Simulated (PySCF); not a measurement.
Two species compared at the same levels of theory.

First species: C₃H₆N₂.
Numbering: `[CH3:1][N:2]([CH3:3])[C:4]#[N:5]` (hydrogens: H6, H7, H8 on C1; H9, H10, H11 on C3)

Cartesian coordinates in Å at the PBE0-D3(BJ)/def2-TZVP level; atoms count from 1:
```
atom  x, y, z in Å
C1     1.1978   -0.2978    0.4531
N2     0.0555    0.3517   -0.1627
C3    -0.9763   -0.5191   -0.6961
C4    -0.3338    1.5127    0.3485
N5    -0.6644    2.5418    0.7627
H6     1.6464   -0.9811   -0.2699
H7     0.9153   -0.8654    1.3485
H8     1.9361    0.4534    0.7293
H9    -1.4540   -1.1182    0.0891
H10   -1.7355    0.0821   -1.1935
H11   -0.5258   -1.1914   -1.4284
```

Second species: C₄H₇N.
SMILES: `[C-]#[N+]CCC`

Levels: B97-2/pcSseg-2 for dipole moment, HOMO energy, LUMO energy and HOMO–LUMO gap; PBE0-D3(BJ)/def2-TZVP for rotational constant A and rotational constant C. Geometries: PBE0-D3(BJ)/def2-TZVP. All species are isolated and taken at one optimised geometry, non-relativistic unless stated. Electronic properties by PySCF.

Dipoles, sizes and rotational constants follow the conformer. The torsions of the flexible species, by atom-mapped SMILES:
- `[C-:1]#[N+:2][CH2:3][CH2:4][CH3:5]`: N2–C3–C4–C5 -61°

```
             property   column X    column Y
        dipole moment     4.96 D      3.95 D
          HOMO energy   -6.88 eV    -8.34 eV
          LUMO energy    0.23 eV     0.25 eV
        HOMO–LUMO gap    7.11 eV     8.59 eV
rotational constant A  9.006 GHz  10.366 GHz
rotational constant C  3.041 GHz   2.877 GHz
```

(1) Which column belongs to which species?

(2) How does each property change from the first species to the second?

## Answers

(1) Column X is the first species and column Y the second. The first has 11 atoms and 38 electrons, the second 12 and 38.

(2) dipole moment -1.01 D; HOMO energy -1.46 eV; LUMO energy +0.02 eV; HOMO–LUMO gap +1.48 eV; rotational constant A +1.360 GHz; rotational constant C -0.164 GHz.

On the first: The dipole equals about 16.5 × 10⁻³⁰ C·m (1 D = 3.33564 × 10⁻³⁰ C·m). Isolated species at its PBE0-D3(BJ)/def2-TZVP geometry, gas phase.

On the second: The dipole equals about 13.2 × 10⁻³⁰ C·m (1 D = 3.33564 × 10⁻³⁰ C·m). Isolated species at its PBE0-D3(BJ)/def2-TZVP geometry (one conformer only).

Wall-clock times with 11 to 12 atoms in the input: B97-2/pcSseg-2 NMR shielding (2 runs), 15 to 25 s each; PBE0-D3(BJ)/def2-TZVP geometry optimisation (2 runs), 51 to 93 s each. They ran on one thread of AMD EPYC 9R45 or Intel Xeon Platinum 8375C. Each time covers all that its run computed. The hosts were shared with other jobs.
